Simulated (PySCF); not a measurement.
## Dipole moment and polarisability of `C1=CSCCC1`

C₅H₈S.
Cartesian coordinates in Å at the PBE0-D3(BJ)/def2-SVP level; atoms count from 1:
```
atom  x, y, z in Å
C1     1.467    0.015    0.264
C2     1.205    1.324    0.133
S3    -0.357    2.056   -0.160
C4    -1.417    0.603    0.092
C5    -0.838   -0.654   -0.538
C6     0.466   -1.091    0.123
H7     2.501   -0.270    0.483
H8     2.006    2.064    0.213
H9    -2.387    0.867   -0.354
H10   -1.572    0.464    1.174
H11   -1.579   -1.467   -0.469
H12   -0.668   -0.468   -1.612
H13    0.915   -1.908   -0.466
H14    0.258   -1.533    1.115
```

Level: CAM-B3LYP/def2-SVPD (PySCF), static field, nuclei fixed, core orbitals frozen in the response. The polarisability tensor in these axes (au):

```
x   81.47 -4.27  3.27
y   -4.27 90.34 -1.99
z    3.27 -1.99 60.45
```

Q: Give the principal values, the mean and the anisotropy Δα = √{½[(α1 − α2)² + (α2 − α3)² + (α1 − α3)²]}.

A: Principal values 59.89, 80.01 and 92.36 au; mean 77.42 au = 11.47 Å³ = 12.76 × 10⁻⁴⁰ C²·m²/J; Δα = 28.38 au (37 % of the mean).

Q: What is the dipole moment, and where does it point?

A: (-0.30, -1.74, 0.23) D, 1.78 D in size, pointing from the negative to the positive side. Measured along this direction, the outermost atoms are H8 at the negative end and H13, H11 and H14 at the positive end.

Q: How large is μ²/3kT at 250 K beside α?

A: In Gaussian units μ²/3kT = 30.73 Å³ against 11.47 Å³, a ratio of 2.68; the Debye molar polarisation (4π/3)N_A(α + μ²/3kT) is 106.5 cm³/mol, leaving out the vibrational part.

Q: Find the Langevin capture rate constant for NO+ (29.998 u) meeting this molecule (100.035 u), k = 2.342 × 10⁻⁹ cm³/s × √(α in Å³ / reduced mass in u).

A: The reduced mass is 23.08 u, so k = 1.65 × 10⁻⁹ cm³/s. The formula leaves out the permanent dipole, which adds to the capture rate.

Q: Along which axes do the principal values lie, and how far do the nuclei extend along each?

A: Largest value along (-0.39, 0.92, -0.10), where the nuclei span 4.10 Å; middle along (0.91, 0.40, 0.11), 4.75 Å; least along (-0.14, 0.05, 0.99), 2.92 Å. The strongest response doesn't lie along the longest of the three spans.

One conformer (not necessarily the lowest) at the PBE0-D3(BJ)/def2-SVP geometry, without solvent, vibrations or thermal averaging.

The TDDFT CAM-B3LYP/def2-SVPD run behind this (14 atoms in its input) took 62 s (wall time) on one thread (processor not recorded).
